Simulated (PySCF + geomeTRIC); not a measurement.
A geometry relaxed with r2SCAN-D4/def2-TZVP (PySCF + geomeTRIC), charge 0, multiplicity 1:

```xyz
5

Si     0.0000     0.0000    -0.0001
H      1.1958    -0.7922    -0.3769
H     -0.2883    -0.1955     1.4416
H     -1.1637    -0.4494    -0.8023
H      0.2561     1.4370    -0.2626
```

Question: Write the SMILES and the bond lengths and angles.

Answer: `[SiH4]`
Bonded distances (Å): Si1–H2 1.483, Si1–H3 1.483, Si1–H4 1.483, Si1–H5 1.483. Angles (°): H2–Si1–H3 109.5, H2–Si1–H4 109.5, H2–Si1–H5 109.5, H3–Si1–H4 109.5, H3–Si1–H5 109.5, H4–Si1–H5 109.5.
